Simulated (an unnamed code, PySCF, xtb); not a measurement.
Stretching the C3–H7 bond in C3H6 (SMILES C=CC) (multiplicity 1 held, fragments rigid). Energies count from the point at 1.094 Å.
Geometry at that point (charge 0, multiplicity 1):
```xyz
9

C      1.246     0.071    -0.349
C      0.180    -0.146     0.412
C     -1.239     0.052    -0.016
H      1.150     0.419    -1.372
H      2.250    -0.092     0.020
H      0.327    -0.495     1.431
H     -1.743     0.782     0.624
H     -1.300     0.403    -1.047
H     -1.806    -0.880     0.064
```

U- levels take the lowest unrestricted solution at each point, which mixes spins at long bonds. Left out are points that failed, MP2 points that dive below the minimum, coupled-cluster points behind a jump of the amplitudes or a sharp parting from full CI or MRCI, small-basis points behind a change of solution, and semi-empirical points at long bonds. Levels need not reach the same state.

Rows in 6-31G* carry no dispersion term and start afresh at each structure (6-31G* with six Cartesian d functions).

Programs: unnamed code (Gaussian orbitals); PySCF for 6-31G* rows; xtb for the GFN methods. Values without a source in brackets are computed. The GFN methods have no spin term and hold the electronic entropy of 300 K.

Energies in kcal/mol.

```tsv
R (Å)	GFN2-xTB	U-PBE/cc-pVTZ	R-BP86/6-31G*	U-r2SCAN/cc-pVTZ
0.875	27.7	29.3	31.4	28.1
0.985	5.1	6.1	6.8	5.5
1.094	0.0	0.0	0.0	0.0
1.203	3.7	3.0	2.6	3.6
1.313	11.6	10.7	10.1	11.9
1.477	26.5	26.0	25.1	28.0
1.641	42.4	42.1	41.1	44.9
1.914	66.6	66.3	65.2	70.3
2.188	86.3	85.7	84.7	87.0
2.516	103.4	98.5	102.3	96.5
2.954	117.0	104.1	118.0	101.9
3.501	124.4	105.8	left out	104.2
```

Doubts at one or more of the structures used: a spin-contaminated determinant (U-PBE/cc-pVTZ, U-r2SCAN/cc-pVTZ); a restricted determinant that unrestricted orbitals would lower (R-BP86/6-31G*).

The unnamed code is a first-principles code.
